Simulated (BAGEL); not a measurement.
# CPO− (SMILES [O-]C#P): CASPT2(16,12)/6-31G(d) (density fitting with cc-pvqz-jkfit, spherical functions)

What is the vertical singlet–triplet gap of CPO− at CASPT2(16,12)/6-31G* (density fitting with cc-pvqz-jkfit, spherical functions)? 

Program for the calculation: BAGEL 1.2.2.

## (1) The structure to begin with

The species is CPO− (3 atoms), meant as a singlet with charge -1. SMILES: `[O-]C#P`. Geometry: relaxed at GFN2-xTB.

Bond lengths: O1–C2 1.191 Å, C2–P3 1.580 Å. Angles: O1–C2–P3 179.9°.

## (2) A single-point energy at CASPT2(16,12)/6-31G(d) (density fitting with cc-pvqz-jkfit, spherical functions)

input.json

```json
{ "bagel": [

{
  "title": "molecule",
  "basis": "6-31gs.json",
  "df_basis": "cc-pvqz-jkfit",
  "angstrom": "true",
  "geometry": [
    { "atom": "O", "xyz": [       0.777240,       0.927660,       0.529290 ] },
    { "atom": "C", "xyz": [       0.076510,       0.090600,       0.052160 ] },
    { "atom": "P", "xyz": [      -0.853750,      -1.018250,      -0.581450 ] }
  ]
},

{ "title": "hf", "charge": -1 },

{ "title": "casscf", "nstate": 1, "nact": 12, "nclosed": 7, "charge": -1, "maxiter": 200, "natocc": "true" },

{ "title": "print", "file": "orbitals.molden", "orbitals": "true" },

{ "title": "smith", "method": "caspt2", "ms": "true", "xms": "true", "sssr": "true", "shift": 0.0, "ncore": 7 }

]}
```

The basis set 6-31G* is read from a file made from the Basis Set Exchange's data (not shown).

Command:

```console
$ BAGEL_NUM_THREADS=1 BAGEL input.json > input.out
```

Log:

```text
* using 1 threads per process

  ===============================================================
  ===============================================================

  *** Geometry ***

  { "atom" : "O", "xyz" : [      1.468771,      1.753023,      1.000213 ] },
  { "atom" : "C", "xyz" : [      0.144583,      0.171209,      0.098568 ] },
  { "atom" : "P", "xyz" : [     -1.613354,     -1.924214,     -1.098781 ] },

  Number of auxiliary basis functions:      360

  Since a DF basis is specified, we compute 2- and 3-index integrals:
    o Being stored without compression. Storage requirement is 0.006 GB

  Number of basis functions:       46
  Number of electrons      :       29

    * METHOD: MOLECULE                             0.09

  *** RHF ***

  === Nuclear Repulsion ===
    74.3769859109

      * DIIS with orbital gradients will be used.

[... 6 lines left out ...]
    * SCF iteration converged.
[... 1 line left out ...]
    * Permanent dipole moment:
[... 22 lines left out ...]
    * Second-order optimization converged. *
[... 11 lines left out ...]
     * ci vector, state   0, <S^2> = -0.0000
[... 10 lines left out ...]
    * METHOD: CASSCF                             169.07

    * METHOD: PRINT                                0.01

  === SMITH program ===

    * freezing 7 orbitals

    * Approximate memory requirement for SMITH calulation per MPI process:
      o Storage requirement for T-amplitude, lambda, and residual is 0.00 GB
      o Storage requirement for MO integrals is 0.00 GB
    * Calculating and saving rdm4f

    * Third and Fock-weighted fourth order RDM ( 1, 1) evaluation
      will be done with 5 passes

    * Zeroth order energy : state  0       -6.8937299745

    * CASPT2 iteration is performed using redundant basis

      ---- iteration ----

        0    -0.25384953     0.01098910      0.97
        1    -0.25628021     0.00122214      1.00
        2    -0.25632568     0.00014954      1.01
        3    -0.25632631     0.00002171      1.01
        4    -0.25632634     0.00000318      1.00
        5    -0.25632634     0.00000067      1.03

      -------------------

    * CASPT2 energy : state  0     -453.8577536708
        reference weight              0.9210843236

    * METHOD: SMITH                              124.15

  ===============================================================
```

Run time: 4.9 min. Hardware: 1 thread of Arm Neoverse V1, shared host; peak memory 12 GiB.

## (3) The triplet

input.json

```json
{ "bagel": [

{
  "title": "molecule",
  "basis": "6-31gs.json",
  "df_basis": "cc-pvqz-jkfit",
  "angstrom": true,
  "geometry": [
    { "atom": "O", "xyz": [    0.777240,    0.927660,    0.529290 ] },
    { "atom": "C", "xyz": [    0.076510,    0.090600,    0.052160 ] },
    { "atom": "P", "xyz": [   -0.853750,   -1.018250,   -0.581450 ] }
  ]
},
{
  "title": "hf",
  "charge": -1
},
{
  "title": "casscf",
  "nstate": 1,
  "nact": 12,
  "nclosed": 7,
  "charge": -1,
  "nspin": 2,
  "maxiter": 200,
  "natocc": true
},
{
  "title": "print",
  "file": "orbitals.molden",
  "orbitals": true
},
{
  "title": "smith",
  "method": "caspt2",
  "ms": true,
  "xms": true,
  "sssr": true,
  "shift": 0.0,
  "ncore": 7
}

]}
```

The basis set 6-31G* is read from a file made from the Basis Set Exchange's data (not shown).

Command:

```console
$ BAGEL_NUM_THREADS=1 BAGEL input.json > input.out
```

Log:

```text
* using 1 threads per process

  ===============================================================
  ===============================================================

  *** Geometry ***

  { "atom" : "O", "xyz" : [      1.468771,      1.753023,      1.000213 ] },
  { "atom" : "C", "xyz" : [      0.144583,      0.171209,      0.098568 ] },
  { "atom" : "P", "xyz" : [     -1.613354,     -1.924214,     -1.098781 ] },

  Number of auxiliary basis functions:      360

  Since a DF basis is specified, we compute 2- and 3-index integrals:
    o Being stored without compression. Storage requirement is 0.006 GB

  Number of basis functions:       46
  Number of electrons      :       29

    * METHOD: MOLECULE                             0.09

  *** RHF ***

  === Nuclear Repulsion ===
    74.3769859109

      * DIIS with orbital gradients will be used.

[... 6 lines left out ...]
    * SCF iteration converged.
[... 1 line left out ...]
    * Permanent dipole moment:
[... 22 lines left out ...]
    * Second-order optimization converged. *
[... 25 lines left out ...]
     * ci vector, state   0, <S^2> = 2.0000
[... 5 lines left out ...]
    * METHOD: CASSCF                             180.21

    * METHOD: PRINT                                0.01

  === SMITH program ===

    * freezing 7 orbitals

    * Approximate memory requirement for SMITH calulation per MPI process:
      o Storage requirement for T-amplitude, lambda, and residual is 0.00 GB
      o Storage requirement for MO integrals is 0.00 GB
    * Calculating and saving rdm4f

    * Third and Fock-weighted fourth order RDM ( 1, 1) evaluation
      will be done with 3 passes

    * Zeroth order energy : state  0       -6.1032283770

    * CASPT2 iteration is performed using redundant basis

      ---- iteration ----

        0    -0.28950047     0.00799914      0.94
        1    -0.29082133     0.00081369      0.93
        2    -0.29084633     0.00009054      0.93
        3    -0.29084674     0.00001320      0.93
        4    -0.29084675     0.00000217      0.93
        5    -0.29084675     0.00000044      0.94

      -------------------

    * CASPT2 energy : state  0     -453.7195948055
        reference weight              0.9060304851

    * METHOD: SMITH                               95.49

  ===============================================================
```

It took 4.6 min on 1 thread of Arm Neoverse V1, shared host; peak memory 14 GiB.

## (4) Results

Level: CASPT2(16,12)/6-31G* (density fitting with cc-pvqz-jkfit, spherical functions), 7 core orbitals frozen.

```
                                        quantity          value
                           singlet: total energy  -453.85775 Eh
                           triplet: total energy  -453.71959 Eh
vertical energy of the triplet above the singlet       3.759 eV
```

**Reading.** At this shape the triplet lies 3.76 eV (87 kcal/mol) above the singlet. For an anion a state so high probably lies above electron detachment.
